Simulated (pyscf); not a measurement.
## Four-centre exchange: HO–Ti(F)(F)–F + hydrogen (H₂) -> HO–TiH(F)–F + hydrogen fluoride (HF)

Gas phase, singlet surface, charge 0. Bonds broken: Ti2–F3, H7–H8. Bonds formed: Ti2–H7, F3–H8. Optimised with ωB97X-D3(BJ)/def2-SVP in PySCF.

Transition state (Å):

```xyz
8

O      0.8476     0.5265     0.1603
Ti    -0.6846    -0.2772    -0.0653
F     -1.3031     0.0228     1.9183
F     -1.9878     0.7486    -0.5666
F     -0.4614    -1.3143    -1.4341
H      1.1008     1.3778     0.5382
H     -0.8391    -1.7885     0.9700
H     -1.1204    -1.0386     1.7037
```

One imaginary mode, 628i cm⁻¹; descent along it reached the two sides named, in the forms told below.

| bond | change | reactant side (Å) | saddle | product side |
|---|---|---|---|---|
| Ti2–F3 | breaks | 1.738 | 2.099 | 2.444 |
| H7–H8 | breaks | 0.760 | 1.086 | 1.679 |
| Ti2–H7 | forms | 3.3 | 1.838 | 1.716 |
| F3–H8 | forms | 2.7 | 1.098 | 0.942 |

Electronic energies relative to the separated reactants (kcal/mol):

| level | barrier | reaction energy | reverse barrier |
|---|---|---|---|
| ωB97X-D3(BJ)/def2-TZVP | 41.8 | +43.5 | -1.7 |
| PBE/def2-TZVP | 38.3 | +45.9 | -7.6 |
| r²SCAN/def2-TZVP | 39.6 | +47.9 | -8.3 |
| B3LYP-D3(BJ)/def2-TZVP | 41.6 | +44.3 | -2.7 |
| PBE0-D3(BJ)/def2-TZVP | 39.4 | +42.9 | -3.5 |
| M06-2X/def2-TZVP | 41.6 | +42.1 | -0.5 |
| ωB97M-D3(BJ)/def2-TZVP | 41.5 | +41.6 | -0.1 |
| HF/def2-TZVP | 54.2 | +39.4 | 14.9 |

With ωB97M-D3(BJ)/def2-TZVP energies and thermal terms (ideal gas, 1 atm, RRHO with modes under 100 cm⁻¹ raised to 100, one conformer, R ln 2 for chiral ones without a mode under 150 cm⁻¹), in kcal/mol:

| T (K) | ΔH‡ | ΔG‡ | ΔH | ΔG |
|---|---|---|---|---|
| 298 | 42.4 | 51.6 | +43.3 | +41.6 |
| 600 | 41.4 | 61.3 | +42.7 | +40.1 |
| 900 | 41.1 | 71.4 | +42.4 | +38.9 |
| 1200 | 41.2 | 81.5 | +42.1 | +37.8 |

On the product side the descent ends in an adduct with a F–Ti contact, 4.8 kcal/mol under the separated species and 3.1 kcal/mol under the saddle at ωB97X-D3(BJ)/def2-TZVP. At ωB97X-D3(BJ), B3LYP-D3(BJ), PBE0-D3(BJ), M06-2X the saddle lies under the separated products, which points to a path from their complex (located at ωB97X-D3(BJ) alone), and parting the products costs more than the saddle. At PBE, r²SCAN this geometry lies under the product side: in single points on another level's saddle the reverse barrier vanishes, and the forward threshold there is about the reaction energy. What is counted as broken (F–Ti) persists as a longer contact in the product adduct; parting that adduct is a step of its own. This is the saddle that the search found; another between the same sides may lie lower.
